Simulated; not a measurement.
# the pair S2···S− at 6 levels

Aim: a comparison of 6 runs (UB3LYP/STO-3G, UCAM-B3LYP/STO-3G, UHSE06/STO-3G, UPBE/STO-3G, USVWN5/STO-3G, UMP2/STO-3G) of the pair S2···S−. 

Program for the calculation: unnamed code.

25 further runs of the same task are left out: 24 that didn't finish, 1 set aside as unsound or not needed.

## 1. The system as given

[S3]−: 3 atoms, total charge -1, spin state doublet. The S3–S2 distance was set to 3.967 Å, away from the relaxed value.

Bond lengths: S1–S2 1.985 Å.

## 2. A single-point energy at UB3LYP/STO-3G (run 1)

The input, input.yaml:

```yaml
crystal:
  periodic: [false, false, false]
  atoms:
    - {symbol: S, position_ang: [-1.440295, 1.760631, 2.562999]}
    - {symbol: S, position_ang: [0.074075, 2.050111, 1.313029]}
    - {symbol: S, position_ang: [0.720140, -0.880310, -1.281490]}
basis:
  gaussian:
    orbitals: STO-3G
total_charge: -1
magnetization:
  spin_polarized: true
  initial_magnetization: 1
hamiltonian:
  xc: {name: B3LYP}
accuracy: high
```

The run is started by

```sh
$ dft run input.yaml --threads 1 --pin off --max-ram 2610MiB --events-out events.jsonl --progress --plain --runs-dir runs
```

Output:

```text
Warning: RAYON_NUM_THREADS=1 ignored (pool sized by the plan → 1); use --threads N
Functional definition: B3LYP
  name "B3LYP"
  parameter a0 = 0.2
  parameter ax = 0.72
  parameter ac = 0.81
  exchange = (1 - a0 - ax)*slater_x + ax*b88_x + a0*exact_x
  correlation = (1 - ac)*vwn_rpa_c + ac*lyp_c
441 factors; integrals over basis functions are off by at most 1.1e-8 eV
mean field evaluation 1: about -32117.5497 eV, gradient 7.4e0 eV
mean field evaluation 2: about -32021.2157 eV, gradient 1.6e1 eV
mean field evaluation 4: about -32114.3887 eV, gradient 2.1e1 eV
mean field evaluation 8: about -32137.7318 eV, gradient 1.2e0 eV
mean field evaluation 16: about -32138.5778 eV, gradient 4.5e-2 eV
mean field evaluation 32: about -32072.4967 eV, gradient 4.1e1 eV
mean field evaluation 64: about -32138.5898 eV, gradient 1.3e-2 eV
mean field evaluation 96: about -32138.7818 eV, gradient 8.8e-3 eV
mean field evaluation 128: about -32138.4502 eV, gradient 6.3e-1 eV
mean field evaluation 160: about -32138.4502 eV, gradient 6.3e-1 eV
mean field evaluation 192: about -32138.5631 eV, gradient 1.2e-1 eV
mean field -32138.78403455 eV, -1181.0785288194 hartree, gradient 5.8e-9 eV, S^2 1.750056; 11 other end points of the search recorded, 0 dependent functions left out
reference -32138.78406564 eV, -1181.0785299621 hartree; 25, 24 occupied and 2, 3 virtual orbitals, 441 factors
Total energy: -32138.78406564 eV, -1181.0785299621 hartree
```

It took 23 s on 1 thread of Arm Neoverse V1, shared host; peak memory 0.15 GiB.

## 3. The energy at UCAM-B3LYP/STO-3G (run 2)

The input, input.yaml:

```yaml
crystal:
  periodic: [false, false, false]
  atoms:
    - symbol: S
      position_ang: [-1.440295, 1.760631, 2.562999]
    - symbol: S
      position_ang: [0.074075, 2.050111, 1.313029]
    - symbol: S
      position_ang: [0.720140, -0.880310, -1.281490]
basis:
  gaussian: {orbitals: STO-3G}
total_charge: -1
magnetization: {spin_polarized: true, initial_magnetization: 1}
hamiltonian: {xc: {name: CAM-B3LYP}}
accuracy: high
```

The run is started by

```sh
$ dft run input.yaml --threads 1 --pin off --max-ram 2610MiB --events-out events.jsonl --progress --plain --runs-dir runs
```

Output, cut to the lines that bear on the results:

```text
Warning: RAYON_NUM_THREADS=1 ignored (pool sized by the plan → 1); use --threads N
Functional definition: CAM-B3LYP
  name "CAM-B3LYP"
[...]
441 factors; integrals over basis functions are off by at most 1.1e-8 eV
163 factors; integrals over basis functions are off by at most 1.5e-9 eV
[...]
mean field -32137.24168789 eV, -1181.0218486251 hartree, gradient 1.9e-8 eV, S^2 1.750100; 10 other end points of the search recorded, 0 dependent functions left out
reference -32137.24170300 eV, -1181.0218491803 hartree; 25, 24 occupied and 2, 3 virtual orbitals, 441 factors
Total energy: -32137.24170300 eV, -1181.0218491803 hartree
```

Wall time 23 s (1 thread of Arm Neoverse V1, shared host); peak memory 0.16 GiB.

Runs 3 to 5 aren't shown in full; the table further down has their settings and results.

## 4. A single-point energy at UMP2/STO-3G (run 6)

The input, molecule.yaml:

```yaml
crystal:
  periodic: [false, false, false]
  atoms:
    - {symbol: S, position_ang: [-1.440295, 1.760631, 2.562999]}
    - {symbol: S, position_ang: [0.074075, 2.050111, 1.313029]}
    - {symbol: S, position_ang: [0.720140, -0.880310, -1.281490]}
basis:
  gaussian:
    orbitals: STO-3G
total_charge: -1
magnetization:
  spin_polarized: true
  initial_magnetization: 1
correlation:
  method: mp2
  frozen_orbitals: {S: 5}
accuracy: high
```

The run is started by

```sh
$ dft run molecule.yaml --threads 1 --pin off --max-ram 2610MiB --events-out events.jsonl --progress --plain --runs-dir runs
```

Output, cut to the lines that bear on the results:

```text
Warning: RAYON_NUM_THREADS=1 ignored (pool sized by the plan → 1); use --threads N
Functional definition: HF
  name "HF"
[...]
441 factors; integrals over basis functions are off by at most 1.1e-8 eV
[...]
mean field -32089.67921581 eV, -1179.2739600152 hartree, gradient 4.4e-10 eV, S^2 1.750729; 21 other end points of the search recorded, 0 dependent functions left out
15 core orbitals not correlated: weight in the atoms' cores, before any rotation towards them, 1.000 or more for the frozen orbitals, at most 0.000 for the correlated occupied ones
reference -32089.67921581 eV, -1179.2739600152 hartree; 10, 9 occupied and 2, 3 virtual orbitals, 441 factors
second order -0.90194487 eV of doubles, -0.00000000 eV of singles
Total energy: -32090.58116068 eV, -1179.3071058780 hartree
```

Wall time 4.8 s (1 thread of Arm Neoverse V1, shared host); peak memory 0.082 GiB.

## 5. All runs side by side

| run | level | frozen core orbitals | energy (Eh) | ⟨S²⟩ | wall time |
| --- | --- | --- | --- | --- | --- |
| 1 | UB3LYP/STO-3G | – | -1181.078530 | 1.750 | 23 s |
| 2 | UCAM-B3LYP/STO-3G | – | -1181.021849 | 1.750 | 23 s |
| 3 | UHSE06/STO-3G | – | -1180.674245 | 1.750 | 35 s |
| 4 | UPBE/STO-3G | – | -1180.532480 | 1.750 | 35 s |
| 5 | USVWN5/STO-3G | – | -1176.862086 | 1.750 | 16 s |
| 6 | UMP2/STO-3G | 15 | -1179.307106 | 1.751 | 4.8 s |

## 6. Outcome

| quantity | value |
| --- | --- |
| run 6: total energy | -1179.30711 Eh |
| run 6: correlation energy (15 core orbitals frozen) | -33.1 mEh |
| run 6: ⟨S²⟩ of the reference determinant | 1.751 |

What this shows: Totals of different functionals can't be ranked against each other. In runs 1, 2, 3, 4, 5, 6 the basis is minimal, so the values are rough. Spin contamination of the reference: run 6 ⟨S²⟩ = 1.75, run 2 ⟨S²⟩ = 1.75, run 3 ⟨S²⟩ = 1.75, run 1 ⟨S²⟩ = 1.75, run 4 ⟨S²⟩ = 1.75, run 5 ⟨S²⟩ = 1.75. Where it is this large, the reference is a mixture of spin states, and values that rest on it are in doubt. All runs together took 2.3 min, the longest 35 s.
